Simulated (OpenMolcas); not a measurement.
# [AlH3]− (SMILES [AlH3-]): a chain of runs

Aim: the energy (UHF/pcseg-0), then a single-point energy (CASSCF(3,3)/pcseg-0), then a single-point energy (CASPT2(3,3)/pcseg-0), then the energy (SC-NEVPT2(3,3)/pcseg-0), then a single-point energy (MRCI(3,3)/pcseg-0) of [AlH3]−. 

The calculation is run with OpenMolcas 26.06.

## (1) The molecule

[AlH3]−: 4 atoms, total charge -1, spin state doublet. SMILES: `[AlH3-]`. The Al1–H4 distance was set to 3.370 Å, away from the relaxed value. At this shape a bond of the SMILES string is far longer than usual.

Bond lengths: Al1–H2 1.684 Å, Al1–H3 1.685 Å. Angles: H2–Al1–H3 101.1°.

## (2) A single-point energy at UHF/pcseg-0 (run 1)

Input file step1.inp:

```
&gateway
  baslib = $CurrDir
  coord
  4
  angstrom
  Al      -1.361353       1.436246       0.353161
  H       -0.728373       1.734966       1.884861
  H       -2.550403       0.297036       0.710921
  H        1.039250      -0.525560      -0.967690
  basis = pcseg-0
  group = NoSym

&seward

&scf
  uhf
  charge = -1
  spin = 2
  scramble = 0.25
  prorbitals = 1 1
```

The basis set pcseg-0 is read from a file made from the Basis Set Exchange's data (not shown).

Started as:

```console
$ export MOLCAS_MEM=1860
$ pymolcas step1.inp > step1.log
```

Output:

```text
--- Start Module: gateway ---
[...]
--- Stop Module: gateway /rc=_RC_ALL_IS_WELL_ ---
--- Start Module: seward ---
[...]
      Basis functions           19
--- Stop Module: seward /rc=_RC_ALL_IS_WELL_ ---
--- Start Module: scf ---
[...]
       Convergence after  22 Iterations
[...]
::    Total SCF energy                               -243.2104662778
[...]
      Total spin, S                                     0.6776436919
[...]
      Total electronic charge=   17.000000
      Total            charge=   -1.000000
[...]
      Dipole Moment (debye):
      Origin of the operator (angstrom)=   -1.2994    1.3421    0.3723
                   X= -1.6339E+00               Y=  1.9744E+00               Z=  1.2405E-01           Total=  2.5658E+00
      Center of Charge (angstrom)
[...]
--- Stop Module: scf /rc=_RC_ALL_IS_WELL_ ---
[...]
```

Run time: 1.6 s. Hardware: 1 thread of Arm Neoverse V2, shared host; peak memory 0.37 GiB.

## (3) The energy at CASSCF(3,3)/pcseg-0 (run 2)

Input file step2.input:

```
* AlH3 CASSCF
>>> EXPORT MOLCAS_PRINT=2

&GATEWAY
 BasLib = $CurrDir
 Coord
 4
 angstrom
 Al      -1.361353       1.436246       0.353161
 H       -0.728373       1.734966       1.884861
 H       -2.550403       0.297036       0.710921
 H        1.039250      -0.525560      -0.967690
 Basis = pcseg-0
 Group = NoSym

&SEWARD

&RASSCF
 FileOrb = $CurrDir/step1.UnaOrb
 Spin = 2
 Nactel = 3 0 0
 Inactive = 7
 Ras2 = 3
 OrbListing = Nothing
```

The basis set pcseg-0 is read from a file made from the Basis Set Exchange's data (not shown).

Started as:

```console
$ export MOLCAS_MEM=1860
$ pymolcas step2.input > step2.log
```

Output:

```text
--- Start Module: gateway ---
[...]
--- Stop Module: gateway /rc=_RC_ALL_IS_WELL_ ---
--- Start Module: seward ---
[...]
      Basis functions           19
--- Stop Module: seward /rc=_RC_ALL_IS_WELL_ ---
--- Start Module: rasscf ---
[...]
      Number of active orbitals                  3
[...]
      Spin quantum number                      0.5
[...]
      Active orbitals                            3
[...]
      Number of CSFs                             8
[...]
      Number of root(s) required                 1
[...]
      Convergence after 13 iterations
[...]
      printout of CI-coefficients larger than  0.05 for root  1
      energy=    -243.225947
      conf/sym  111     Coeff  Weight
             1  2u0   0.95470 0.91145
             4  udu  -0.06315 0.00399
             5  02u   0.15069 0.02271
             7  u02  -0.08632 0.00745
             8  0u2   0.22489 0.05058
      Natural orbitals and occupation numbers for root  1
      sym 1:   1.839818   1.014545   0.145638
      ************************************************************************************************************************
      *                                                    Final results                                                     *
[...]
::    RASSCF root number  1 Total energy:   -243.22594674
[...]
      Total electronic charge=   17.000000
      Total            charge=   -1.000000
[...]
      Dipole Moment (debye):
      Origin of the operator (angstrom)=   -1.2994    1.3421    0.3723
                   X= -3.3305E+00               Y=  3.8639E+00               Z=  4.4105E-01           Total=  5.1202E+00
      Center of Charge (angstrom)
[...]
--- Stop Module: rasscf /rc=_RC_ALL_IS_WELL_ ---
[...]
```

Run time: 1.5 s. Hardware: 1 thread of Arm Neoverse V2, shared host; peak memory 0.37 GiB.

## (4) The energy at CASPT2(3,3)/pcseg-0 (run 3)

Input file step3.input:

```
* AlH3 CASPT2

&GATEWAY
  BasLib
  $CurrDir
  Coord
  4
  angstrom
  Al      -1.361353       1.436246       0.353161
  H       -0.728373       1.734966       1.884861
  H       -2.550403       0.297036       0.710921
  H        1.039250      -0.525560      -0.967690
  Basis
  pcseg-0
  Group
  NoSym

&SEWARD

&RASSCF
  FileOrb
  $CurrDir/step2.RasOrb
  Spin
  2
  Nactel
  3 0 0
  Inactive
  7
  Ras2
  3
  OrbListing
  Nothing

&CASPT2
  Imaginary
  0.1
  Frozen
  5
```

The basis set pcseg-0 is read from a file made from the Basis Set Exchange's data (not shown).

Started as:

```console
$ export MOLCAS_MEM=1860
$ pymolcas step3.input > step3.log
```

Output:

```text
--- Start Module: gateway ---
[...]
--- Stop Module: gateway /rc=_RC_ALL_IS_WELL_ ---
[...]
      Basis functions           19
[...]
--- Start Module: rasscf ---
[...]
      Number of active orbitals                  3
[...]
      Spin quantum number                      0.5
[...]
      Active orbitals                            3
[...]
      Number of CSFs                             8
[...]
      Number of root(s) required                 1
[...]
      Convergence after  4 iterations
[...]
      printout of CI-coefficients larger than  0.05 for root  1
      energy=    -243.225947
      conf/sym  111     Coeff  Weight
             1  2u0   0.95470 0.91145
             4  udu  -0.06315 0.00399
             5  02u   0.15069 0.02271
             7  u02  -0.08632 0.00745
             8  0u2   0.22489 0.05057
      Natural orbitals and occupation numbers for root  1
      sym 1:   1.839821   1.014544   0.145634
      ************************************************************************************************************************
      *                                                    Final results                                                     *
[...]
::    RASSCF root number  1 Total energy:   -243.22594674
[...]
      Total electronic charge=   17.000000
      Total            charge=   -1.000000
[...]
      Dipole Moment (debye):
      Origin of the operator (angstrom)=   -1.2994    1.3421    0.3723
                   X= -3.3305E+00               Y=  3.8640E+00               Z=  4.4104E-01           Total=  5.1203E+00
      Center of Charge (angstrom)
[...]
--- Stop Module: rasscf /rc=_RC_ALL_IS_WELL_ ---
--- Start Module: caspt2 ---
[...]
      E2 (Variational):          -0.0331596091
      Total energy:            -243.2591063469
[...]
      Reference weight:           0.98080
[...]
::    CASPT2 Root  1     Total energy:   -243.25910635
[...]
```

It took 1.4 s on 1 thread of Arm Neoverse V2, shared host; peak memory 0.37 GiB.

## (5) A single-point energy at SC-NEVPT2(3,3)/pcseg-0 (run 4)

Input file step4.inp:

```
* AlH3 NEVPT2
>>> EXPORT MOLCAS_PRINT=2
&gateway
baslib = $CurrDir
coord
4
angstrom
Al      -1.361353       1.436246       0.353161
H       -0.728373       1.734966       1.884861
H       -2.550403       0.297036       0.710921
H        1.039250      -0.525560      -0.967690
basis = pcseg-0
group = NoSym
&seward
&rasscf
fileorb = $CurrDir/step2.RasOrb
spin = 2
nactel = 3 0 0
inactive = 7
ras2 = 3
orblisting = Nothing
&caspt2
sc-nevpt2
frozen = 5
```

The basis set pcseg-0 is read from a file made from the Basis Set Exchange's data (not shown).

Started as:

```console
$ export MOLCAS_MEM=1860
$ pymolcas step4.inp > step4.log
```

Output:

```text
--- Start Module: gateway ---
[...]
--- Stop Module: gateway /rc=_RC_ALL_IS_WELL_ ---
[...]
      Basis functions           19
[...]
--- Start Module: rasscf ---
[...]
      Number of active orbitals                  3
[...]
      Spin quantum number                      0.5
[...]
      Active orbitals                            3
[...]
      Number of CSFs                             8
[...]
      Number of root(s) required                 1
[...]
      Convergence after  4 iterations
[...]
      printout of CI-coefficients larger than  0.05 for root  1
      energy=    -243.225947
      conf/sym  111     Coeff  Weight
             1  2u0   0.95470 0.91145
             4  udu  -0.06315 0.00399
             5  02u   0.15069 0.02271
             7  u02  -0.08632 0.00745
             8  0u2   0.22489 0.05057
      Natural orbitals and occupation numbers for root  1
      sym 1:   1.839821   1.014544   0.145634
      ************************************************************************************************************************
      *                                                    Final results                                                     *
[...]
::    RASSCF root number  1 Total energy:   -243.22594674
[...]
      Total electronic charge=   17.000000
      Total            charge=   -1.000000
[...]
      Dipole Moment (debye):
      Origin of the operator (angstrom)=   -1.2994    1.3421    0.3723
                   X= -3.3305E+00               Y=  3.8640E+00               Z=  4.4104E-01           Total=  5.1203E+00
      Center of Charge (angstrom)
[...]
--- Start Module: caspt2 ---
[...]
      E2 (Variational):          -0.0326365690
[...]
      E2 (Variational):          -0.0325892285
      Total energy:            -243.2585359663
[...]
      Reference weight:           0.98139
[...]
::    SC-NEVPT2 Root  1     Total energy:   -243.25853597
[...]
```

Run time: 1.4 s. Hardware: 1 thread of Arm Neoverse V2, shared host; peak memory 0.37 GiB.

## (6) A single-point energy at MRCI(3,3)/pcseg-0 (run 5)

Input file step5.input:

```
>>> EXPORT MOLCAS_PRINT=2

&GATEWAY
 BASLIB=$CurrDir
 COORD
 4
 angstrom
 Al      -1.361353       1.436246       0.353161
 H       -0.728373       1.734966       1.884861
 H       -2.550403       0.297036       0.710921
 H        1.039250      -0.525560      -0.967690
 BASIS=pcseg-0
 GROUP=NoSym

&SEWARD

&RASSCF
 FILEORB=$CurrDir/step2.RasOrb
 SPIN=2
 NACTEL=3 0 0
 INACTIVE=7
 RAS2=3
 ORBLISTING=Nothing

&MOTRA
 LUMORB
 FROZEN=5

&GUGA
 ELECTRONS=7
 SPIN=2
 INACTIVE=2
 ACTIVE=3
 CIALL=1

&MRCI
 SDCI
```

The basis set pcseg-0 is read from a file made from the Basis Set Exchange's data (not shown).

Started as:

```console
$ export MOLCAS_MEM=1860
$ pymolcas step5.input > step5.log
```

Output:

```text
--- Start Module: gateway ---
[...]
      Basis functions           19
[...]
      Number of active orbitals                  3
[...]
      Spin quantum number                      0.5
[...]
      Active orbitals                            3
[...]
      Number of CSFs                             8
[...]
      Number of root(s) required                 1
[...]
      Convergence after  4 iterations
[...]
      printout of CI-coefficients larger than  0.05 for root  1
      energy=    -243.225947
      conf/sym  111     Coeff  Weight
             1  2u0   0.95470 0.91145
             4  udu  -0.06315 0.00399
             5  02u   0.15069 0.02271
             7  u02  -0.08632 0.00745
             8  0u2   0.22489 0.05057
      Natural orbitals and occupation numbers for root  1
      sym 1:   1.839821   1.014544   0.145634
      ************************************************************************************************************************
      *                                                    Final results                                                     *
[...]
::    RASSCF root number  1 Total energy:   -243.22594674
[...]
      Dipole Moment (debye):
      Origin of the operator (angstrom)=   -1.2994    1.3421    0.3723
                   X= -3.3305E+00               Y=  3.8640E+00               Z=  4.4104E-01           Total=  5.1203E+00
      Center of Charge (angstrom)
[...]
       (But an ACPF correction will be computed)
       USE THE DEFAULT ACPF G-VALUE GFAC=  0.28571428571428570
[...]
                      CI ENERGY:  -243.27289743
[...]
                ACPF CORRECTION:    -0.00150104
[...]
      Total electronic charge=   17.000000
      Total            charge=   -1.000000
[...]
     ACPF CORRECTION:     -0.00150104
[...]
  CI State   1     Total energy:   -243.27289743     QDav:     -0.00212867     QACPF:     -0.00150104
[...]
```

It took 1.5 s on 1 thread of Arm Neoverse V2, shared host; peak memory 0.37 GiB.

## (7) Results

| quantity | value |
| --- | --- |
| run 1, UHF/pcseg-0: total energy | -243.21047 Eh |
| run 1, UHF/pcseg-0: HOMO energy (highest over α and β) | -1.12 eV |
| run 1, UHF/pcseg-0: LUMO energy (lowest over α and β) | 5.66 eV |
| run 1, UHF/pcseg-0: ⟨S²⟩ | 1.137 |
| run 2, CASSCF(3,3)/pcseg-0: total energy | -243.22595 Eh |
| run 3, CASPT2(3,3)/pcseg-0: total energy | -243.25911 Eh |
| run 4, SC-NEVPT2(3,3)/pcseg-0: total energy | -243.25854 Eh |
| run 5, MRCI(3,3)/pcseg-0: total energy | -243.27290 Eh |

What this shows: ⟨S²⟩ (run 1, UHF/pcseg-0) is 1.14 where a pure doublet has 0.75: the reference is spin-contaminated. Mulliken charges (run 1, UHF/pcseg-0) run from -0.46 on H2 to +0.10 on Al1. Mulliken charges (run 3, CASPT2(3,3)/pcseg-0) of the CASSCF density run from -0.42 on H2 to +0.19 on Al1. Mulliken charges (run 4, SC-NEVPT2(3,3)/pcseg-0) of the CASSCF density run from -0.42 on H2 to +0.19 on Al1; they depend strongly on the basis. Mulliken charges (run 5, MRCI(3,3)/pcseg-0) of the CASSCF density run from -0.42 on H2 to +0.19 on Al1.
